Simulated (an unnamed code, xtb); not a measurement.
Two structures of BH4Si−

Structure X is a singlet given by its coordinates and structure Y is the triplet with the links of `[BH3-][SiH]`. Both are isolated ions in the gas phase, relaxed with B3LYP-D3(BJ)/def2-SVPD.

X (Å):

```xyz
6

B    -0.7874   -0.4107   -0.2237
Si    0.6807    0.6077    0.5993
H    -0.6895   -1.4931   -0.7831
H    -0.1095    0.5140   -0.9550
H     1.8540   -0.2741    0.0869
H    -1.9249    0.0274   -0.1051
```

Close contacts (Å): B1–Si2 1.97, B1–H3 1.22, B1–H4 1.36, B1–H6 1.22, Si2–H4 1.75, Si2–H5 1.55.

Y (Å):

| atom | x (Å) | y (Å) | z (Å) |
| --- | --- | --- | --- |
| B | -0.2671 | 2.7816 | -0.7900 |
| Si | -0.6301 | 1.2385 | 0.5829 |
| H | 0.2742 | 3.5683 | -0.0076 |
| H | 0.4908 | 2.3871 | -1.6719 |
| H | -1.3302 | 3.2054 | -1.2346 |
| H | -0.1892 | 1.4085 | 2.0408 |

Q: Which of the two would you expect CCSD(T)/def2-TZVPPD electronic energies to favour?

A: Structure X; the calculation gives E(Y) − E(X) = +0.828 eV.

How the difference moves with the method:

```
                 level                geometry  E(Y) − E(X) (eV)  departure from the last row (eV)  job, with rough time for the two
B3LYP-D3(BJ)/def2-SVPD  B3LYP-D3(BJ)/def2-SVPD              +0.788                            −0.041             optimisation, 1.8 min
        HF/def2-TZVPPD  B3LYP-D3(BJ)/def2-SVPD              +0.117                            −0.711           part of the CCSD(T) run
       MP2/def2-TZVPPD  B3LYP-D3(BJ)/def2-SVPD              +0.807                            −0.021           part of the CCSD(T) run
   CCSD(T)/def2-TZVPPD  B3LYP-D3(BJ)/def2-SVPD              +0.828                                                  single point, 80 s
```

None of the levels shown reverses the order. The largest departure from CCSD(T)/def2-TZVPPD is that of HF/def2-TZVPPD, 0.711 eV. Levels run at GFN2-xTB geometries aren't shown. The triplet state of Y needn't be its ground state.

With harmonic frequencies from B3LYP-D3(BJ)/def2-SVPD (ideal gas, rigid rotor, one conformer each, 298.15 K, 1 atm): the zero-point term adds −0.033 eV; ΔH is +0.822 and ΔG +0.726 eV.

Open shells are spin-unrestricted. The correlated steps freeze 6 core orbitals. ΔG holds the spin degeneracy. Mirror images aren't counted in ΔG. Run with the unnamed code; the last row on 1 thread of Arm Neoverse V2 on a shared host.

Timing: on one thread of Arm Neoverse V2. The machines were shared with other jobs. The unnamed code was a development build.
